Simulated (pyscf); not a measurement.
Structures and frequencies: ωB97X-D3(BJ)/def2-SVP in PySCF.

Task: PBE/def2-TZVP puts the barrier of `[OH][SiH2][PH2]` + `[H][H]` → `[PH3]` + `[OH][SiH3]` (four-centre exchange; singlet surface; P–Si, H–H broken, H–P, H–Si formed) at 205.1 kJ/mol and the reaction energy at +7.7 kJ/mol, from the separated reactants. What do B3LYP-D3(BJ)/def2-TZVP, PBE0-D3(BJ)/def2-TZVP, ωB97M-D3(BJ)/def2-TZVP give on the same structures?

Result: B3LYP-D3(BJ): ΔE‡ = 235.4 kJ/mol, ΔE = +1.5 kJ/mol; PBE0-D3(BJ): ΔE‡ = 218.8 kJ/mol, ΔE = +8.1 kJ/mol; ωB97M-D3(BJ): ΔE‡ = 243.7 kJ/mol, ΔE = -2.2 kJ/mol. PBE's barrier lies under all of them, by 13.7 to 38.6 kJ/mol. Its reaction energy matches one of them and lies within 9.9 kJ/mol of the others. Low barriers are usual for a GGA, whose delocalisation error favours stretched bonds. On the product side the descent ends in a complex at ωB97X-D3(BJ)/def2-SVP. The same reactants have a lower exit, to H₃Si–PH₂ + H₂O (barrier +211.4 kJ/mol at ωB97M-D3(BJ)/def2-TZVP, against +243.7 kJ/mol here). This is the saddle that the search found; another between the same sides may lie lower.
